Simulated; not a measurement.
`CC(C)C(N)=O` + H₂ → `CC(C)C=O` + NH₃ at 600 K and 1 bar (hydrogenolysis of a C–N bond).

Calculated with an electronic-structure code (gas phase, PBE0-D4/def2-TZVP geometries, no zero-point term in ΔE). CCSD(T)/CBS is the MP2 limit (def2-TZVPP, def2-QZVPP) plus CCSD(T) − MP2 in def2-TZVPP, frozen cores. This one scheme is used for every species. One conformer a species, not always the lowest.

| species | CCSD(T)/CBS energy (Eh) | H − E (kJ/mol) | S (J/(mol·K)) |
| --- | --- | --- | --- |
| `CC(C)C(N)=O` | -287.52849 | 414.5 | 465.6 |
| H₂ | -1.17544 | 43.9 | 150.8 |
| `CC(C)C=O` | -232.19217 | 355.0 | 412.5 |
| NH₃ | -56.50880 | 112.4 | 219.5 |

H − E and S are ideal-gas, rigid-rotor, harmonic terms from PBE0-D4/def2-TZVP, for one conformer and one mirror image of each species. For small species the MP2-based limit differs from directly extrapolated CCSD(T) by up to some mEh (0.8 for H₂); such offsets cancel only in part. 1 Eh = 2625.50 kJ/mol, R = 8.31446 J/(mol·K).

Q: By hand: ΔE, ΔH, ΔS and ΔG.

A: ΔE = (-232.19217) + (-56.50880) − (-287.52849) − (-1.17544) = 0.00296 Eh = 7.8 kJ/mol. Δ(H − E) = 355.0 + 112.4 − 414.5 − 43.9 = 9.0, so ΔH = 16.8 kJ/mol. ΔS = 412.5 + 219.5 − 465.6 − 150.8 = 15.6 J/(mol·K). ΔG = 16.8 − 600 × (15.6)/1000 = 7.4 kJ/mol.

Q: By hand: the equilibrium constant, and the temperature at which ΔG would vanish if ΔH and ΔS stayed fixed.

A: log₁₀ K = −ΔG/(RT ln 10) = -0.6. ΔG = 0 at ΔH/ΔS = 1077 K, though so small a ΔS makes that figure unsure.

TΔS isn't small against ΔH here. A doubt of 5 kJ/mol in ΔE shifts log₁₀ K by 0.4 here. Other conformers and mirror images would add mixing entropy, several J/(mol·K) or more a flexible species. Modes under 60 cm⁻¹, often nearly free rotors, make the harmonic entropy too high. These are equilibria of isolated gas molecules and say nothing of rates. Largest T1 diagnostic: 0.013 (customary marks: 0.02 for closed shells, 0.045 for open ones).

Wall-clock times of runs on species here (2 to 15 atoms): PBE0-D4/def2-TZVPP single point (4 runs), 0.05 to 2.1 s each on 2 to 4 threads, plus one NVIDIA H100 GPU for one of the runs; PBE0-D4/def2-TZVP vibrational analysis (4 runs), 0.15 s to 2.2 min each on 2 to 4 threads, plus one NVIDIA H100 GPU for one of the runs. They ran on AMD EPYC 7R13 or Intel Xeon Platinum 8375C (where recorded). Some hosts and some GPUs were shared, and the program was a development build.
